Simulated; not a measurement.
Reaction: Cl2 (molecular chlorine, SMILES ClCl) → 2 Cl (doublet) (the Cl-Cl bond breaks)
Each species at its own B3LYP-D3(BJ)/def2-TZVP minimum.

Property: bond dissociation energy (enthalpy at 298 K, B3LYP-D3(BJ) rigid-rotor harmonic-oscillator terms), in kcal/mol. UHF or UKS for unpaired electrons; spin-orbit terms are left out. CBS(X,Y): correlation extrapolated as X^-3, Hartree-Fock from the larger set (Q,5: extrapolated as (X+1)exp(-9√X)). A bracket is a step between two methods taken in the basis named. The functionals are non-relativistic, so their misses hold any scalar relativity. Double hybrids freeze cores in their MP2 part. 'core' is core correlation in cc-pwCVTZ (1s frozen past Ne), 'X2C' scalar relativity in cc-pVTZ-DK, both at CCSD(T).

From measured enthalpies of formation at 298 K: 58.0 kcal/mol (Active Thermochemical Tables 1.112 (ions: stationary electron), as tabulated in the package chemicals). The calculations leave out spin-orbit terms, which lower the free Cl atoms and so would lower every computed value here. This omission makes up nearly all of the coupled-cluster levels' errors below.

Problem. What does PBE/def2-TZVPD give here, and how do the other levels compare?

Solution. PBE gives 65.6 kcal/mol, 7.6 kcal/mol above it. Errors of the others: r2SCAN/def2-TZVPD 1.5; PBE0/def2-TZVPD 1.4; wB97M-V/def2-TZVPD 2.3; B2PLYP/def2-TZVPD -2.8; CCSD(T)/CBS(cc-pV(Q+d)Z,cc-pV(5+d)Z) + core + X2C 1.7; CCSD(T)/CBS(cc-pV(Q+d)Z,cc-pV(5+d)Z) + [CCSDT(Q) - CCSD(T)]/cc-pV(Q+d)Z + [CCSDTQ - CCSDT(Q)]/cc-pV(D+d)Z + core + X2C 1.8 kcal/mol. Nearer than PBE: r2SCAN/def2-TZVPD, PBE0/def2-TZVPD, wB97M-V/def2-TZVPD, B2PLYP/def2-TZVPD, CCSD(T)/CBS(cc-pV(Q+d)Z,cc-pV(5+d)Z) + core + X2C, CCSD(T)/CBS(cc-pV(Q+d)Z,cc-pV(5+d)Z) + [CCSDT(Q) - CCSD(T)]/cc-pV(Q+d)Z + [CCSDTQ - CCSDT(Q)]/cc-pV(D+d)Z + core + X2C.
